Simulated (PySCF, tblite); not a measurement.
# C4H10P+: deprotonation

Wanted: deprotonation for C4H10P+ (`C[P+]1(C)CC1`).

Computed with tblite 0.8.0 and PySCF 2.14.0 and routines of our own; the level stands in each step. Atoms count from 0.

### Step 1. The starting structure

15 atoms, charge 1, multiplicity 1; geometry from: start built from the parent or by distance geometry.

### Step 2. Relaxing the molecule with GFN2-xTB

Job settings and geometry (Å):

```
{"job": {"kind": "relax", "xc": "GFN2-xTB", "basis": "xTB"}, "charge": 1, "multiplicity": 1}
C     -0.789300     1.701100     0.158100
P     -0.187200     0.037500     0.001400
C     -1.300500    -1.341400    -0.310700
C      1.515300    -0.002600    -0.597200
C      1.324500    -0.504500     0.845500
H     -1.433600     1.892100     1.041800
H      0.035200     2.435100     0.032100
H     -1.445400     1.867900    -0.730300
H     -0.886200    -2.118700    -0.965600
H     -1.609600    -1.734600     0.696800
H     -2.237500    -0.917000    -0.775000
H      1.677600    -0.717900    -1.407100
H      2.079700     0.943500    -0.636600
H      1.479100    -1.606200     0.940600
H      1.769100     0.081700     1.662200
```

Launch:

```sh
> OMP_NUM_THREADS=1 python redox_run.py task.json out
```

This one command runs all jobs of the session in turn.

The log of the run:

```text
step      E/eV     max force
  0    -427.34627    1.717
  1    -427.48104    0.542
  2    -427.51915    0.444
  3    -427.54519    0.418
  4    -427.57390    0.357
  5    -427.58746    0.292
  6    -427.59808    0.261
  7    -427.60787    0.278
  8    -427.61632    0.264
  9    -427.62354    0.240
 10    -427.63004    0.199
 11    -427.63503    0.226
 12    -427.63853    0.146
 13    -427.64175    0.169
 14    -427.64579    0.159
 15    -427.65075    0.279
 16    -427.65606    0.286
 17    -427.66129    0.215
 18    -427.66684    0.233
 19    -427.67290    0.227
 20    -427.67857    0.222
 21    -427.68319    0.176
 22    -427.68722    0.195
 23    -427.69099    0.176
 24    -427.69396    0.163
 25    -427.69570    0.098
 26    -427.69664    0.064
 27    -427.69724    0.054
 28    -427.69764    0.043
 29    -427.69789    0.030
 30    -427.69808    0.034
 31    -427.69833    0.039
 32    -427.69862    0.042
 33    -427.69890    0.039
 34    -427.69913    0.046
 35    -427.69938    0.048
 36    -427.69980    0.060
 37    -427.70052    0.091
 38    -427.70162    0.117
 39    -427.70290    0.116
 40    -427.70426    0.109
 41    -427.70594    0.114
 42    -427.70759    0.104
 43    -427.70937    0.112
 44    -427.71071    0.085
 45    -427.71142    0.053
 46    -427.71112    0.142
 47    -427.71216    0.053
 48    -427.71251    0.051
 49    -427.71375    0.041
 50    -427.71407    0.038
 51    -427.71435    0.043
 52    -427.71455    0.046
 53    -427.71487    0.043
 54    -427.71528    0.060
 55    -427.71581    0.068
 56    -427.71635    0.056
 57    -427.71692    0.058
 58    -427.71751    0.063
 59    -427.71806    0.053
 60    -427.71840    0.042
 61    -427.71857    0.029
 62    -427.71871    0.030
 63    -427.71886    0.028
 64    -427.71899    0.029
 65    -427.71908    0.021
 66    -427.71914    0.015
 67    -427.71918    0.017
 68    -427.71921    0.016
 69    -427.71924    0.010
```

Along the way: (not every step is listed)

```tsv
step	energy from step 0 (eV)	largest force (eV/Å)
0	0.0000	1.7172
1	-0.1348	0.5417
2	-0.1729	0.4439
3	-0.1989	0.4177
4	-0.2276	0.3568
5	-0.2412	0.2918
6	-0.2518	0.2608
7	-0.2616	0.2781
8	-0.2700	0.2640
13	-0.2955	0.1687
18	-0.3206	0.2328
23	-0.3447	0.1756
28	-0.3514	0.0435
33	-0.3526	0.0394
38	-0.3553	0.1167
43	-0.3631	0.1119
48	-0.3662	0.0505
53	-0.3686	0.0430
58	-0.3712	0.0627
63	-0.3726	0.0284
64	-0.3727	0.0294
65	-0.3728	0.0210
66	-0.3729	0.0154
67	-0.3729	0.0175
68	-0.3729	0.0156
69	-0.3730	0.0095
```

Distances of close pairs at the start and the end, largest changes first:

```tsv
bond	before (Å)	after (Å)	change (Å)
C2–H10	1.129	1.090	-0.038
C2–H9	1.125	1.090	-0.035
C0–P1	1.776	1.811	+0.035
C4–H13	1.117	1.082	-0.035
C0–H7	1.117	1.090	-0.027
C0–H6	1.111	1.089	-0.022
C3–H12	1.102	1.082	-0.020
C0–H5	1.110	1.090	-0.020
```

The end geometry stands in the next job.

### Step 3. Infrared spectrum with GFN2-xTB

Job settings and geometry (Å):

```
{"job": {"kind": "ir", "xc": "GFN2-xTB", "basis": "xTB"}, "charge": 1, "multiplicity": 1}
C     -0.833138     1.684341     0.284155
P     -0.157733     0.029772    -0.006863
C     -1.337080    -1.301525    -0.345363
C      1.483839    -0.097078    -0.721923
C      1.391118    -0.404727     0.789230
H     -1.547984     1.649121     1.106447
H     -0.018107     2.361246     0.537278
H     -1.337724     2.040863    -0.614168
H     -0.787285    -2.223750    -0.530129
H     -1.996862    -1.435345     0.512218
H     -1.934634    -1.050476    -1.221968
H      1.694290    -0.928142    -1.382425
H      1.990481     0.814547    -1.010416
H      1.542695    -1.432215     1.092714
H      1.839296     0.309346     1.467389
```

The log of the run:

```text
mode    cm-1     km/mol
  1     119.0      0.00
  2     129.2      0.00
  3     165.4      0.06
  4     198.9      0.05
  5     206.7      3.73
  6     218.2      0.00
  7     594.4      0.65
  8     733.7      0.00
  9     755.6      0.90
 10     775.6      8.49
 11     783.6      4.73
 12     803.4      0.15
 13     804.9     11.96
 14     881.5      0.05
 15     887.2     65.07
 16     915.7     66.74
 17     936.7    107.54
 18    1021.2      2.06
 19    1040.2      2.63
 20    1102.3      0.02
 21    1105.1     35.03
 22    1307.0     11.53
 23    1310.4     38.21
 24    1364.4     27.67
 25    1375.4      0.05
 26    1384.5     18.98
 27    1386.4      5.46
 28    1388.1      0.36
 29    1394.8     28.52
 30    2992.4      5.51
 31    2994.4      6.98
 32    2994.9      1.39
 33    2996.6      5.85
 34    3006.2      7.31
 35    3008.3      1.98
 36    3052.0      5.82
 37    3053.8      8.60
 38    3065.5      0.02
 39    3078.0      2.06
ZPE 330.956  H(298)-E 353.257  G(298)-E 251.405 kJ/mol  S 341.61 J/(mol K)
```

The strongest bands and the atoms that carry them (share of the mass-weighted mode):

```tsv
cm⁻¹	km/mol	atoms
887	65.1	H9 18 %, H10 17 %, H7 17 %, H5 15 %
916	66.7	H8 17 %, H6 17 %
937	107.5	P1 25 %, H12 11 %, H13 10 %, H11 10 %
1105	35.0	C4 32 %, C3 32 %, P1 15 %
1310	38.2	H8 15 %, H10 14 %, H9 14 %, H6 14 %
1364	27.7	H13 22 %, H14 21 %, H11 21 %, H12 21 %
1384	19.0	H8 22 %, H6 19 %, H5 18 %, H10 18 %
1395	28.5	H10 19 %, H9 18 %, H5 18 %, H7 18 %
```

### Step 4. Geometry optimisation at PBE0-D3(BJ)/def2-SVP

The job, as its differences from that of step 3:

```diff
@@ -1,2 +1,2 @@
-{"job": {"kind": "ir", "xc": "GFN2-xTB", "basis": "xTB"}, "charge": 1, "multiplicity": 1}
+{"job": {"xc": "PBE0", "basis": "def2-SVP", "d3": "d3bj", "grid": 1, "kind": "geom"}, "charge": 1, "multiplicity": 1}
 C     -0.833138     1.684341     0.284155
```

The log of the run:

```text
step   0  E = -499.00133149  max force = 0.016047
step   1  E = -499.00285749  max force = 0.002119
step   2  E = -499.00231449  max force = 0.005379
step   3  E = -499.00279668  max force = 0.003199
step   4  E = -499.00293612  max force = 0.000673
step   5  E = -499.00294530  max force = 0.000301
optimisation converged
```

Run time: 51 s. Hardware: 1 thread of Arm Neoverse N1, shared host; peak memory 0.5 GiB.

Along the way: (the energy doesn't fall at every step)

```tsv
step	energy from step 0 (eV)	largest force component (eV/Å)
0	0.0000	0.8252
1	-0.0415	0.1090
2	-0.0267	0.2766
3	-0.0399	0.1645
4	-0.0437	0.0346
5	-0.0439	0.0155
```

Distances of close pairs at the start and the end, largest changes first:

```tsv
bond	before (Å)	after (Å)	change (Å)
C0–P1	1.811	1.792	-0.019
P1–C2	1.810	1.792	-0.018
C3–C4	1.545	1.530	-0.015
C4–H14	1.082	1.096	+0.014
C4–H13	1.082	1.096	+0.014
C3–H12	1.082	1.096	+0.013
C3–H11	1.082	1.096	+0.013
C0–H5	1.090	1.100	+0.010
```

The final coordinates are the input of the step that follows.

```tsv
at the end point	value
point group (found at 0.08 Å tolerance)	C2v
rotational constants (GHz, main isotopes)	4.866, 3.875, 2.709
```

### Step 5. Harmonic vibrations (C4H10P+): PBE0-D3(BJ)/def2-SVP

Job settings and geometry (Å):

```
{"job": {"xc": "PBE0", "basis": "def2-SVP", "d3": "d3bj", "grid": 2, "kind": "hessian"}, "charge": 1, "multiplicity": 1}
C     -0.824334     1.661756     0.268681
P     -0.143997     0.027934    -0.012612
C     -1.328272    -1.258685    -0.404426
C      1.519426    -0.109355    -0.660439
C      1.369730    -0.425270     0.828578
H     -1.528593     1.627867     1.113317
H     -0.005303     2.356118     0.503757
H     -1.347997     2.006132    -0.635391
H     -0.790444    -2.201812    -0.576152
H     -2.027751    -1.384155     0.435540
H     -1.886247    -0.985374    -1.312231
H      1.719663    -0.942194    -1.343533
H      2.024620     0.821602    -0.940353
H      1.474205    -1.469300     1.144111
H      1.775349     0.295012     1.547690
```

The log of the run:

```text
coarse grid: 12168 points
cycle   1  E = -498.9101948096  dE =  7.268e-01  |g| = 3.450e-01  |ddm| = 3.744e+00
cycle   2  E = -498.9035004915  dE =  6.694e-03  |g| = 3.772e-01  |ddm| = 9.117e-01
cycle   3  E = -498.9416794902  dE = -3.818e-02  |g| = 4.257e-02  |ddm| = 4.894e-01
cycle   4  E = -498.9420457237  dE = -3.662e-04  |g| = 2.322e-02  |ddm| = 7.133e-02
cycle   5  E = -498.9421931050  dE = -1.474e-04  |g| = 1.431e-03  |ddm| = 2.505e-02
cycle   6  E = -498.9421936058  dE = -5.008e-07  |g| = 5.533e-04  |ddm| = 2.322e-03
final grid: 110480 points
cycle   7  E = -499.0029764232  dE = -2.075e-05  |g| = 7.891e-03  |ddm| = 2.264e-02
cycle   8  E = -499.0029722945  dE =  4.129e-06  |g| = 8.850e-03  |ddm| = 1.632e-02
cycle   9  E = -499.0029926085  dE = -2.031e-05  |g| = 7.947e-04  |ddm| = 9.262e-03
cycle  10  E = -499.0029927870  dE = -1.785e-07  |g| = 8.631e-05  |ddm| = 9.930e-04
cycle  11  E = -499.0029927888  dE = -1.828e-09  |g| = 2.393e-05  |ddm| = 1.052e-04
cycle  12  E = -499.0029927890  dE = -1.520e-10  |g| = 7.571e-06  |ddm| = 3.794e-05
cycle  13  E = -499.0029927890  dE = -1.512e-11  |g| = 8.030e-07  |ddm| = 9.790e-06
converged SCF energy = -499.0029927890

mode    cm-1
  1     157.7
  2     164.5
  3     221.9
  4     226.7
  5     231.5
  6     232.3
  7     581.6
  8     727.7
  9     748.5
 10     752.7
 11     781.1
 12     797.8
 13     804.3
 14     920.4
 15     922.2
 16     960.3
 17     996.0
 18    1028.8
 19    1069.9
 20    1092.7
 21    1175.3
 22    1309.5
 23    1321.0
 24    1391.8
 25    1406.2
 26    1415.7
 27    1417.0
 28    1421.4
 29    1428.2
 30    3070.9
 31    3071.9
 32    3150.2
 33    3150.9
 34    3190.1
 35    3190.4
 36    3198.3
 37    3198.4
 38    3248.1
 39    3254.5
ZPE 343.498  H(298)-E 364.887  G(298)-E 265.496 kJ/mol  S 333.36 J/(mol K)
```

It took 8 min on 1 thread of Arm Neoverse N1, shared host; peak memory 1.7 GiB.

Zero-point energy 343.50 kJ/mol (xTB gave 330.96).

### Step 6. Single point (C₄H₁₀P+): wB97X-D3(BJ)/ma-def2-SVP

Geometry: PBE0-D3(BJ)/def2-SVP.

The job, as its differences from that of step 5:

```diff
@@ -1,2 +1,2 @@
-{"job": {"xc": "PBE0", "basis": "def2-SVP", "d3": "d3bj", "grid": 2, "kind": "hessian"}, "charge": 1, "multiplicity": 1}
+{"job": {"kind": "sp", "xc": "wB97X", "basis": "ma-def2-SVP", "d3": "d3bj", "grid": 2}, "charge": 1, "multiplicity": 1}
 C     -0.824334     1.661756     0.268681
```

The log of the run:

```text
coarse grid: 12168 points
cycle   1  E = -499.3400767789  dE =  1.047e+00  |g| = 3.256e-01  |ddm| = 3.834e+00
cycle   2  E = -499.3694522384  dE = -2.938e-02  |g| = 1.751e-01  |ddm| = 8.676e-01
cycle   3  E = -499.3778243089  dE = -8.372e-03  |g| = 2.861e-02  |ddm| = 3.308e-01
cycle   4  E = -499.3781134859  dE = -2.892e-04  |g| = 6.678e-03  |ddm| = 8.224e-02
cycle   5  E = -499.3781253605  dE = -1.187e-05  |g| = 2.683e-03  |ddm| = 1.106e-02
cycle   6  E = -499.3781275136  dE = -2.153e-06  |g| = 3.335e-04  |ddm| = 5.132e-03
final grid: 110480 points
cycle   7  E = -499.4368727802  dE = -1.466e-05  |g| = 2.546e-03  |ddm| = 2.768e-02
cycle   8  E = -499.4368737970  dE = -1.017e-06  |g| = 1.718e-03  |ddm| = 5.298e-03
cycle   9  E = -499.4368745039  dE = -7.069e-07  |g| = 1.127e-04  |ddm| = 2.032e-03
cycle  10  E = -499.4368745080  dE = -4.081e-09  |g| = 8.251e-05  |ddm| = 3.188e-04
converged SCF energy = -499.4368745080
```

Run time: 16 s. Hardware: 1 thread of Arm Neoverse N1, shared host; peak memory 0.59 GiB.

The fields below are evaluated on a grid from the run's orbitals.

Frontier orbitals at wB97X/ma-def2-SVP, with the share of their density that lies nearest to each atom:

```tsv
orbital	energy (eV)	lies on
HOMO	-15.88	P1 32 %; C3, C4 about 18 % each
LUMO	-2.41	4 H atoms about 14 % each; H6, H8 about 6 % each
```

ELF in a plane through or near 5 of the atoms.

Values, 10 rows by 14 columns:
```
0.00 0.00 0.00 0.00 0.00 0.00 0.00 0.00 0.00 0.00 0.00 0.00 0.00 0.00
0.00 0.00 0.00 0.00 0.00 0.00 0.00 0.02 0.02 0.00 0.00 0.00 0.00 0.00
0.00 0.00 0.00 0.00 0.00 0.00 0.92 0.99 0.94 0.19 0.04 0.01 0.00 0.00
0.00 0.00 0.00 0.00 0.01 0.00 0.35 0.94 0.51 0.42 0.51 0.06 0.01 0.00
0.00 0.00 0.04 0.14 0.39 0.26 0.26 0.49 0.92 0.51 0.23 0.03 0.00 0.00
0.00 0.00 0.08 0.42 0.88 0.64 0.16 0.69 0.53 0.30 0.04 0.00 0.00 0.00
0.00 0.00 0.01 0.02 0.04 0.03 0.10 0.60 0.23 0.24 0.60 0.08 0.01 0.00
0.00 0.00 0.00 0.00 0.00 0.00 0.82 1.00 0.96 0.44 0.23 0.03 0.00 0.00
0.00 0.00 0.00 0.00 0.00 0.00 0.41 0.94 0.69 0.07 0.01 0.00 0.00 0.00
0.00 0.00 0.00 0.00 0.00 0.00 0.00 0.00 0.00 0.00 0.00 0.00 0.00 0.00
```
The map spans 8.8 Å across and 10.0 Å up, centred on the molecule. Atoms in the plane (x, y in Å): C0 (1.1, 1.5), P1 (0.1, 0.0), C2 (1.1, -1.5), H6 (0.4, 2.4), H8 (0.4, -2.4).

On the surface of density 0.002 e/bohr³ the electrostatic potential runs from 4.25 V near C3 to 5.92 V near H7.

### Step 7. Relaxing the molecule with GFN2-xTB

This step treats C₄H₉P, `C=P1(C)CC1`.

Job settings and geometry (Å):

```
{"job": {"kind": "relax", "xc": "GFN2-xTB", "basis": "xTB"}, "charge": 0, "multiplicity": 1}
C     -0.808100     1.655600     0.263400
P     -0.154700     0.036600    -0.035600
C     -1.310800    -1.266300    -0.401200
C      1.516900    -0.094700    -0.681000
C      1.366500    -0.429100     0.839900
H     -0.016300     2.354400     0.495000
H     -1.347600     2.012000    -0.646400
H     -0.779000    -2.192800    -0.571100
H     -2.018700    -1.391000     0.434300
H     -1.895600    -0.988100    -1.306900
H      1.712700    -0.946200    -1.350400
H      2.016200     0.814900    -0.940500
H      1.463000    -1.467000     1.160700
H      1.782800     0.293100     1.538800
```

The log of the run:

```text
step      E/eV     max force
  0    -422.82378    4.172
  1    -423.04598    0.847
  2    -423.08555    0.729
  3    -423.13481    0.548
  4    -423.15812    0.428
  5    -423.17702    0.301
  6    -423.18884    0.310
  7    -423.20803    0.427
  8    -423.22935    0.495
  9    -423.25309    0.476
 10    -423.27075    0.419
 11    -423.28296    0.265
 12    -423.29482    0.327
 13    -423.30639    0.247
 14    -423.31355    0.244
 15    -423.31823    0.194
 16    -423.32185    0.159
 17    -423.32531    0.171
 18    -423.32880    0.156
 19    -423.33151    0.151
 20    -423.33346    0.111
 21    -423.33524    0.103
 22    -423.33729    0.120
 23    -423.33937    0.126
 24    -423.34111    0.116
 25    -423.34240    0.097
 26    -423.34334    0.077
 27    -423.34407    0.083
 28    -423.34476    0.087
 29    -423.34540    0.073
 30    -423.34596    0.056
 31    -423.34645    0.062
 32    -423.34695    0.058
 33    -423.34749    0.066
 34    -423.34802    0.060
 35    -423.34849    0.044
 36    -423.34888    0.043
 37    -423.34917    0.037
 38    -423.34934    0.028
 39    -423.34944    0.023
 40    -423.34953    0.025
 41    -423.34962    0.024
 42    -423.34970    0.025
 43    -423.34974    0.019
 44    -423.34977    0.013
 45    -423.34979    0.014
 46    -423.34982    0.017
 47    -423.34985    0.015
 48    -423.34988    0.016
 49    -423.34990    0.015
 50    -423.34993    0.013
 51    -423.34996    0.017
 52    -423.35000    0.015
 53    -423.35003    0.010
 54    -423.35004    0.010
```

Relaxation path: (not every step is listed)

```tsv
step	energy from step 0 (eV)	largest force (eV/Å)
0	0.0000	4.1715
1	-0.2222	0.8472
2	-0.2618	0.7290
3	-0.3110	0.5478
4	-0.3343	0.4284
5	-0.3532	0.3006
6	-0.3651	0.3100
7	-0.3843	0.4269
8	-0.4056	0.4954
12	-0.4710	0.3274
16	-0.4981	0.1587
20	-0.5097	0.1110
24	-0.5173	0.1161
28	-0.5210	0.0873
32	-0.5232	0.0580
36	-0.5251	0.0427
40	-0.5258	0.0251
44	-0.5260	0.0130
48	-0.5261	0.0158
49	-0.5261	0.0153
50	-0.5261	0.0128
51	-0.5262	0.0170
52	-0.5262	0.0145
53	-0.5263	0.0105
54	-0.5263	0.0100
```

Distances of close pairs at the start and the end, largest changes first:

```tsv
bond	before (Å)	after (Å)	change (Å)
P1–C3	1.797	1.859	+0.062
C0–P1	1.771	1.712	-0.059
P1–C2	1.780	1.821	+0.041
C0–H6	1.116	1.090	-0.026
C2–H9	1.113	1.089	-0.024
C3–H10	1.101	1.081	-0.019
C3–H11	1.070	1.083	+0.013
C2–H8	1.102	1.089	-0.013
```

The next job starts from the end point, and lists it.

### Step 8. Infrared spectrum with GFN2-xTB

Job settings and geometry (Å):

```
{"job": {"kind": "ir", "xc": "GFN2-xTB", "basis": "xTB"}, "charge": 0, "multiplicity": 1}
C     -0.963556     1.637110     0.355863
P     -0.109691     0.240110    -0.144775
C     -1.215475    -1.174683    -0.447747
C      1.573294    -0.273198    -0.743259
C      1.312307    -0.373960     0.784103
H     -0.270872     2.417037     0.665510
H     -1.605135     1.987597    -0.452631
H     -0.641714    -2.084205    -0.608264
H     -1.868343    -1.275569     0.417927
H     -1.825918    -0.963670    -1.324573
H      1.741132    -1.201499    -1.271596
H      2.258882     0.508714    -1.045447
H      1.285042    -1.372253     1.202802
H      1.857341     0.319931     1.410974
```

The log of the run:

```text
mode    cm-1     km/mol
  1     106.7      0.75
  2     208.1      7.23
  3     212.3      0.52
  4     230.5      3.45
  5     249.7      1.66
  6     319.7     25.61
  7     598.4     25.45
  8     642.2     24.23
  9     693.0     56.40
 10     736.1      4.86
 11     769.8     34.52
 12     788.3     50.63
 13     816.3     38.26
 14     855.4     30.54
 15     874.0     17.54
 16     930.3     29.72
 17     983.3     93.82
 18    1020.1     21.02
 19    1033.6      3.96
 20    1084.1     94.31
 21    1129.8      0.09
 22    1301.5      4.06
 23    1386.3      0.24
 24    1393.5      0.61
 25    1410.7      1.80
 26    1413.3      1.74
 27    1434.1      2.96
 28    2948.4     62.10
 29    2978.6     45.67
 30    2998.5      1.29
 31    3000.6      8.31
 32    3018.9      8.20
 33    3037.8     10.06
 34    3040.5     17.37
 35    3047.4      2.76
 36    3063.8     39.78
ZPE 297.604  H(298)-E 318.912  G(298)-E 218.337 kJ/mol  S 337.33 J/(mol K)
```

The strongest bands and the atoms that carry them (share of the mass-weighted mode):

```tsv
cm⁻¹	km/mol	atoms
693	56.4	C4 27 %, H13 18 %, C3 16 %, P1 13 %
788	50.6	P1 13 %, H12 12 %, C2 11 %, H7 10 %
816	38.3	H6 23 %, H11 13 %, H13 12 %
983	93.8	P1 22 %, H10 19 %, C0 16 %, H12 12 %
1084	94.3	C4 30 %, C3 24 %, P1 19 %
2948	62.1	H6 87 %
2979	45.7	H5 85 %
3064	39.8	H10 36 %, H11 23 %, H13 22 %
```

### Step 9. Geometry optimisation at PBE0-D3(BJ)/def2-SVP

This step treats C4H9P, `C=P1(C)CC1`.

The job, as its differences from that of step 8:

```diff
@@ -1,2 +1,2 @@
-{"job": {"kind": "ir", "xc": "GFN2-xTB", "basis": "xTB"}, "charge": 0, "multiplicity": 1}
+{"job": {"xc": "PBE0", "basis": "def2-SVP", "d3": "d3bj", "grid": 1, "kind": "geom"}, "charge": 0, "multiplicity": 1}
 C     -0.963556     1.637110     0.355863
```

The log of the run:

```text
step   0  E = -498.56124447  max force = 0.018220
step   1  E = -498.56498733  max force = 0.009287
step   2  E = -498.56600883  max force = 0.003310
step   3  E = -498.56648911  max force = 0.002196
step   4  E = -498.56657447  max force = 0.001844
step   5  E = -498.56662458  max force = 0.001165
step   6  E = -498.56666465  max force = 0.000718
step   7  E = -498.56669183  max force = 0.000460
step   8  E = -498.56670764  max force = 0.000533
step   9  E = -498.56671903  max force = 0.000461
step  10  E = -498.56673066  max force = 0.000401
optimisation converged
```

Run time: 83 s. Hardware: 1 thread of Arm Neoverse N1, shared host; peak memory 0.53 GiB.

The steps of the relaxation:

```tsv
step	energy from step 0 (eV)	largest force component (eV/Å)
0	0.0000	0.9369
1	-0.1018	0.4776
2	-0.1296	0.1702
3	-0.1427	0.1129
4	-0.1450	0.0948
5	-0.1464	0.0599
6	-0.1475	0.0369
7	-0.1482	0.0237
8	-0.1487	0.0274
9	-0.1490	0.0237
10	-0.1493	0.0206
```

Close pairs (by a distance rule), those that changed most:

```tsv
bond	before (Å)	after (Å)	change (Å)
C0–P1	1.712	1.667	-0.045
P1–C4	1.806	1.786	-0.020
P1–C3	1.859	1.839	-0.020
C3–H10	1.081	1.096	+0.015
C4–H13	1.082	1.095	+0.013
C4–H12	1.083	1.095	+0.012
C3–H11	1.083	1.095	+0.012
C2–H9	1.089	1.100	+0.011
```

The next job starts from the end point, and lists it.

```tsv
at the end point	value
point group (found at 0.08 Å tolerance)	C1
rotational constants (GHz, main isotopes)	5.236, 3.988, 2.836
dipole moment (D)	2.62
```

(Part 1 of 3 ends here.)
